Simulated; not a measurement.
Species: sum formula HOF2, net charge 1, singlet state. It need not be the lowest isomer of its formula. 
Coordinates optimised at B3LYP-D3(BJ)/def2-TZVP:
```
O
H 1 1.0167
F 1 1.3894 2 102.86
F 1 1.3894 2 102.86 3 111.25
```
Charge +1, spin multiplicity 1.

Parts of the frozen-core correlation energy in STO-3G (hartree). Frozen orbitals: 3; correlated occupied orbitals by spin: 10 and 10; virtual: 3 and 3. No spin-orbit coupling. No relativistic terms.

```tsv
term	value
reference (HF)	-270.05681
MP2 opposite-spin	-0.09869
MP2 same-spin	-0.01007
CCSD correlation	-0.14542
(T)	-0.00184
FCI minus CCSD(T)	-0.00086
T1 diagnostic	0.014
largest doubles amplitude	0.106
```
